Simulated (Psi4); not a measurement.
# UHF/aug-cc-pVDZ run of C3H3F (SMILES C=C[C]F)

What is the vertical ionisation energy of C3H3F at UHF/aug-cc-pVDZ? 

The calculation is run with Psi4 1.11.

3 further runs of the same task are left out: 3 set aside as unsound or not needed.

### Step 1. Starting point

C3H3F has 7 atoms, charge 0, and is taken as a triplet. SMILES: `C=C[C]F`. Geometry: relaxed at GFN2-xTB.

Bond lengths: C1–C2 1.381 Å, C2–C3 1.354 Å, C3–F4 1.321 Å, C1–H5 1.074 Å, C1–H6 1.074 Å, C2–H7 1.081 Å. Angles: C1–C2–C3 125.0°, C2–C3–F4 129.5°, C1–C2–H7 119.1°, C3–C2–H7 115.9°, C2–C1–H5 121.2°, C2–C1–H6 120.2°, H5–C1–H6 118.6°.

### Step 2. Energy and gradient at UHF/aug-cc-pVDZ

File calc.inp:

```
memory 1600 MB

molecule geom {
  0 3
  C
  C 1 r2
  C 2 r3 1 a3
  F 3 r4 2 a4 1 d4
  H 1 r5 2 a5 3 d5
  H 1 r6 5 a6 2 d6
  H 2 r7 3 a7 4 d7

  r2 = 1.380739
  r3 = 1.3541
  a3 = 125.00874
  r4 = 1.321143
  a4 = 129.47409
  d4 = -0.01272
  r5 = 1.074284
  a5 = 121.17147
  d5 = 0.03981
  r6 = 1.074149
  a6 = 118.61656
  d6 = 179.97618
  r7 = 1.080785
  a7 = 115.90548
  d7 = 179.97546
  symmetry c1
  no_reorient
  no_com
}

set globals {
  basis aug-cc-pVDZ
  reference uhf
  puream true
  e_convergence 1e-09
  d_convergence 1e-08
  scf_type pk
  maxiter 200
}

result = gradient('scf')
```

Command:

```bash
$ psi4 -n 1 calc.inp calc.out
```

calc.out:

```text
Psi4 1.11 release

gradient() will perform analytic gradient computation.

   => Loading Basis Set <=

    Name: AUG-CC-PVDZ
    Role: ORBITAL
    Keyword: BASIS

         ---------------------------------------------------------
                                   SCF
                              UHF Reference
                        1 Threads,   1525 MiB Core
         ---------------------------------------------------------

  ==> Geometry <==

    Molecular point group: c1
    Full point group: C1

    Geometry (in Angstrom), charge = 0, multiplicity = 3:

       Center              X                  Y                   Z               Mass
    ------------   -----------------  -----------------  -----------------  -----------------
         C            0.000070697380     0.992796198191    -1.336594563709    12.000000000000
         C            0.000070697380     0.992796198191     0.044144436291    12.000000000000
         C            0.000070697380    -0.116299095951     0.820993481158    12.000000000000
         F           -0.000155705621    -1.389286849620     0.467551895886    18.998403162730
         H           -0.000567963937     0.073615286123    -1.892645061108     1.007825032230
         H            0.001107671413     1.921042672451    -1.877106804005     1.007825032230
         H           -0.000129862029     1.937286521730     0.569534010553     1.007825032230

  Running in c1 symmetry.

  Rotational constants: A =      0.82973  B =      0.18969  C =      0.15440 [cm^-1]
  Rotational constants: A =  24874.56829  B =   5686.85791  C =   4628.64979 [MHz]
  Nuclear repulsion =  100.667749628895422

  Charge       = 0
  Multiplicity = 3
  Electrons    = 30
  Nalpha       = 16
  Nbeta        = 14

  ==> Algorithm <==

  SCF Algorithm Type is PK.
  DIIS enabled.
  MOM disabled.
  Fractional occupation disabled.
  Guess Type is SAD.
  Energy threshold   = 1.00e-09
  Density threshold  = 1.00e-08
  Integral threshold = 1.00e-12

  ==> Primary Basis <==

  Basis Set: AUG-CC-PVDZ
    Blend: AUG-CC-PVDZ
    Number of shells: 51
    Number of basis functions: 119
    Number of Cartesian functions: 127
    Spherical Harmonics?: true
    Max angular momentum: 2

  ==> Integral Setup <==

  Using in-core PK algorithm.
   Calculation information:
      Number of atoms:                   7
      Number of AO shells:              51
      Number of primitives:            121
      Number of atomic orbitals:       127
      Number of basis functions:       119

      Integral cutoff                 1.00e-12
      Number of threads:                 1

  Performing in-core PK
  Using 50986740 doubles for integral storage.
  We computed 875090 shell quartets total.
  Whereas there are 879801 unique shell quartets.

  ==> DiskJK: Disk-Based J/K Matrices <==

    J tasked:                  Yes
    K tasked:                  Yes
    wK tasked:                  No
    Memory [MiB]:             1144
    Schwarz Cutoff:          1E-12

  Minimum eigenvalue in the overlap matrix is 6.0863059489E-05.
  Reciprocal condition number of the overlap matrix is 6.2360504122E-06.
    Using symmetric orthogonalization.

  ==> Pre-Iterations <==

  SCF Guess: Superposition of Atomic Densities via on-the-fly atomic UHF (no occupation information).

   -------------------------
    Irrep   Nso     Nmo
   -------------------------
     A        119     119
   -------------------------
    Total     119     119
   -------------------------

  ==> Iterations <==

                        Total Energy        Delta E     RMS |[F,P]|

   @UHF iter SAD:  -213.74608225096534   -2.13746e+02   0.00000e+00
   @UHF iter   1:  -214.53731773722507   -7.91235e-01   3.94534e-03 DIIS/ADIIS
   @UHF iter   2:  -214.64788143349813   -1.10564e-01   2.26049e-03 DIIS/ADIIS
   @UHF iter   3:  -214.68951927191938   -4.16378e-02   5.71756e-04 DIIS/ADIIS
   @UHF iter   4:  -214.69896173499637   -9.44246e-03   3.13298e-04 DIIS/ADIIS
   @UHF iter   5:  -214.70236355977747   -3.40182e-03   1.84952e-04 DIIS/ADIIS
   @UHF iter   6:  -214.70392342776063   -1.55987e-03   7.46809e-05 DIIS
   @UHF iter   7:  -214.70407812924032   -1.54701e-04   2.78627e-05 DIIS
   @UHF iter   8:  -214.70409463975068   -1.65105e-05   1.21041e-05 DIIS
   @UHF iter   9:  -214.70409781154879   -3.17180e-06   4.80198e-06 DIIS
   @UHF iter  10:  -214.70409840485522   -5.93306e-07   1.61776e-06 DIIS
   @UHF iter  11:  -214.70409846056251   -5.57073e-08   5.43346e-07 DIIS
   @UHF iter  12:  -214.70409846750221   -6.93970e-09   2.02897e-07 DIIS
   @UHF iter  13:  -214.70409846857487   -1.07266e-09   6.35501e-08 DIIS
   @UHF iter  14:  -214.70409846868188   -1.07008e-10   2.66980e-08 DIIS
   @UHF iter  15:  -214.70409846869987   -1.79909e-11   1.10522e-08 DIIS
   @UHF iter  16:  -214.70409846870348   -3.60956e-12   4.25743e-09 DIIS
  Energy and wave function converged.

  ==> Post-Iterations <==

   @Spin Contamination Metric:   2.130980146E-01
   @S^2 Expected:                2.000000000E+00
   @S^2 Observed:                2.213098015E+00
   @S   Expected:                1.000000000E+00
   @S   Observed:                1.000000000E+00

    Orbital Energies [Eh]
    ---------------------

    Alpha Occupied:

       1A    -26.349084     2A    -11.353050     3A    -11.254708
       4A    -11.251388     5A     -1.667692     6A     -1.107975
       7A     -0.966184     8A     -0.821942     9A     -0.747926
      10A     -0.737414    11A     -0.681369    12A     -0.634864
      13A     -0.553061    14A     -0.480138    15A     -0.465355
      16A     -0.353198

    Alpha Virtual:

      17A      0.034743    18A      0.048487    19A      0.056175
      20A      0.086143    21A      0.106276    22A      0.111177
      23A      0.127502    24A      0.136024    25A      0.138126
      26A      0.157048    27A      0.160832    28A      0.164931
      29A      0.188427    30A      0.219303    31A      0.225168
      32A      0.244182    33A      0.291506    34A      0.310068
      35A      0.316667    36A      0.320350    37A      0.338956
      38A      0.351566    39A      0.376505    40A      0.391134
      41A      0.401780    42A      0.405582    43A      0.442423
      44A      0.481520    45A      0.486998    46A      0.523506
      47A      0.545175    48A      0.557788    49A      0.560370
      50A      0.571546    51A      0.586274    52A      0.609342
      53A      0.614370    54A      0.631494    55A      0.650685
      56A      0.674660    57A      0.680510    58A      0.694710
      59A      0.711722    60A      0.731901    61A      0.769903
      62A      0.804687    63A      0.824679    64A      0.850656
      65A      0.865931    66A      0.881622    67A      0.928686
      68A      0.951094    69A      1.033204    70A      1.086449
      71A      1.117556    72A      1.145831    73A      1.232534
      74A      1.309960    75A      1.404568    76A      1.422493
      77A      1.435287    78A      1.478399    79A      1.520962
      80A      1.525254    81A      1.550688    82A      1.574002
      83A      1.610489    84A      1.633750    85A      1.695963
      86A      1.726404    87A      1.773858    88A      1.776637
      89A      1.781645    90A      1.837780    91A      1.855546
      92A      1.950210    93A      1.959794    94A      1.985730
      95A      2.036392    96A      2.113652    97A      2.120548
      98A      2.147601    99A      2.148011   100A      2.181649
     101A      2.250264   102A      2.393238   103A      2.420763
     104A      2.454624   105A      2.456354   106A      2.506628
     107A      2.648257   108A      2.710505   109A      2.751501
     110A      2.879307   111A      3.033572   112A      3.315831
     113A      3.466320   114A      3.616165   115A      4.909672
     116A      4.937758   117A      5.000336   118A      5.034287
     119A      5.111870

    Beta Occupied:

       1A    -26.340489     2A    -11.305689     3A    -11.264138
       4A    -11.234104     5A     -1.641045     6A     -1.078990
       7A     -0.871697     8A     -0.799284     9A     -0.702654
      10A     -0.686254    11A     -0.650543    12A     -0.611170
      13A     -0.541463    14A     -0.424907

    Beta Virtual:

      15A      0.033983    16A      0.046816    17A      0.051706
      18A      0.077211    19A      0.079949    20A      0.107323
      21A      0.111235    22A      0.117714    23A      0.142318
      24A      0.145338    25A      0.158701    26A      0.163487
      27A      0.171439    28A      0.181291    29A      0.197683
      30A      0.222499    31A      0.269772    32A      0.284056
      33A      0.305431    34A      0.315798    35A      0.319844
      36A      0.329224    37A      0.354168    38A      0.363048
      39A      0.381485    40A      0.402144    41A      0.408822
      42A      0.409744    43A      0.447893    44A      0.501263
      45A      0.514307    46A      0.540985    47A      0.554981
      48A      0.571178    49A      0.580464    50A      0.587385
      51A      0.593849    52A      0.620122    53A      0.630895
      54A      0.641446    55A      0.685135    56A      0.685887
      57A      0.693130    58A      0.704706    59A      0.732695
      60A      0.768172    61A      0.787717    62A      0.813630
      63A      0.845515    64A      0.874618    65A      0.887156
      66A      0.899478    67A      0.954103    68A      1.004346
      69A      1.058507    70A      1.104960    71A      1.117796
      72A      1.157102    73A      1.240206    74A      1.315756
      75A      1.425578    76A      1.444705    77A      1.447962
      78A      1.486120    79A      1.534364    80A      1.558639
      81A      1.579564    82A      1.582531    83A      1.629122
      84A      1.647621    85A      1.709406    86A      1.772834
      87A      1.785965    88A      1.815238    89A      1.822165
      90A      1.855161    91A      1.879273    92A      1.964320
      93A      1.983505    94A      1.998790    95A      2.048530
      96A      2.128530    97A      2.133886    98A      2.156688
      99A      2.165755   100A      2.206976   101A      2.256494
     102A      2.415731   103A      2.433807   104A      2.469640
     105A      2.478537   106A      2.536231   107A      2.665390
     108A      2.719759   109A      2.760661   110A      2.882870
     111A      3.053064   112A      3.319942   113A      3.475561
     114A      3.626387   115A      4.924987   116A      4.953936
     117A      5.009868   118A      5.044839   119A      5.119268

    Final Occupation by Irrep:
              A
    DOCC [    14 ]
    SOCC [     2 ]
    NA   [    16 ]
    NB   [    14 ]

  @UHF Final Energy:  -214.70409846870348

   => Energetics <=

    Nuclear Repulsion Energy =            100.6677496288954217
    One-Electron Energy =                -493.1659248580109534
    Two-Electron Energy =                 177.7940767604120538
    Total Energy =                       -214.7040984687034779

  UHF NO Occupations:
  HONO-2 :   14  A 1.8967149
  HONO-1 :   15  A 1.0000000
  HONO-0 :   16  A 1.0000000
  LUNO+0 :   17  A 0.1032851
  LUNO+1 :   18  A 0.0029490
  LUNO+2 :   19  A 0.0020736
  LUNO+3 :   20  A 0.0011834

Computation Completed

Properties will be evaluated at   0.000000,   0.000000,   0.000000 [a0]

Properties computed using the SCF density matrix

 Multipole Moments:

 ------------------------------------------------------------------------------------
     Multipole            Electronic (a.u.)      Nuclear  (a.u.)        Total (a.u.)
 ------------------------------------------------------------------------------------

 L = 1.  Multiply by 2.5417464519 to convert [e a0] to [Debye]
 Dipole X            :         -0.0004091            0.0005311            0.0001220
 Dipole Y            :         -4.4013863            4.9966676            0.5952813
 Dipole Z            :          3.2686616           -3.4411736           -0.1725120
 Magnitude           :                                                    0.6197744

 ------------------------------------------------------------------------------------

	total time  =          9 seconds =       0.15 minutes

         ------------------------------------------------------------
                                   SCF GRAD
         ------------------------------------------------------------

  ==> Geometry <==

    Molecular point group: c1
    Full point group: C1

    Geometry (in Angstrom), charge = 0, multiplicity = 3:

       Center              X                  Y                   Z               Mass
    ------------   -----------------  -----------------  -----------------  -----------------
         C            0.000070697380     0.992796198191    -1.336594563709    12.000000000000
         C            0.000070697380     0.992796198191     0.044144436291    12.000000000000
         C            0.000070697380    -0.116299095951     0.820993481158    12.000000000000
         F           -0.000155705621    -1.389286849620     0.467551895886    18.998403162730
         H           -0.000567963937     0.073615286123    -1.892645061108     1.007825032230
         H            0.001107671413     1.921042672451    -1.877106804005     1.007825032230
         H           -0.000129862029     1.937286521730     0.569534010553     1.007825032230

  Nuclear repulsion =  100.667749628895422

  ==> Basis Set <==

  Basis Set: AUG-CC-PVDZ
    Blend: AUG-CC-PVDZ
    Number of shells: 51
    Number of basis functions: 119
    Number of Cartesian functions: 127
    Spherical Harmonics?: true
    Max angular momentum: 2

  ==> DirectJKGrad: Integral-Direct SCF Gradients <==

    Gradient:                    1
    J tasked:                  Yes
    K tasked:                  Yes
    wK tasked:                  No
    Integrals threads:           1
    Schwarz Cutoff:          1E-12

  -Total Gradient:
     Atom            X                  Y                   Z
    ------   -----------------  -----------------  -----------------
       1       -0.000013274975    -0.000606646512     0.008704907258
       2        0.000012927611    -0.018235662959     0.009231425043
       3        0.000033091056     0.026113729974    -0.024736563352
       4       -0.000011779624    -0.008823822760     0.003430632822
       5       -0.000013888582     0.003084069681     0.002824516166
       6        0.000025199589    -0.002668468309     0.002639055922
       7       -0.000032275074     0.001136800882    -0.002093973860

	total time  =         14 seconds =       0.23 minutes

    Psi4 run time: 0:00:22.89
```

Run time: 24 s. Hardware: 1 thread of Intel Xeon Platinum 8259CL at 2.50GHz (Skylake/Cascade Lake), shared host; peak memory 0.58 GiB.

[end of part 1 of 2]
